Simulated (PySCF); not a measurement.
Donors bound to B(Cl)3. All species are isolated molecules in the gas phase. One relaxed conformer stands for each flexible species; it need not be the lowest. Strings in code marks are SMILES.

Method: B3LYP-D3(BJ)/def2-TZVP // B3LYP-D3(BJ)/def2-SVP (PySCF 2.14.0). All candidates: neutral, multiplicity 1. B3LYP has the VWN-RPA correlation part, as in Gaussian. Excitations are Tamm–Dancoff values on a coarser integration grid. The basis has no diffuse functions, so Rydberg states are missing or too high.

The dipole moment comes out as 6.13 D, the S1 excitation (TDA) comes out as 6.24 eV and the HOMO is -7.77 eV.

Q: Say which member has these values.
A. [B(Cl)3(CH3CN)]
B. `CN(C)C`
C. `c1ccncc1`
D. [B(Cl)3(NH3)]

A: D, [B(Cl)3(NH3)]. The others give [B(Cl)3(CH3CN)]: 9.51 D, 4.82 eV, -7.42 eV; `c1ccncc1`: 2.22 D, 4.81 eV, -7.16 eV; `CN(C)C`: 0.42 D, 5.74 eV, -5.89 eV
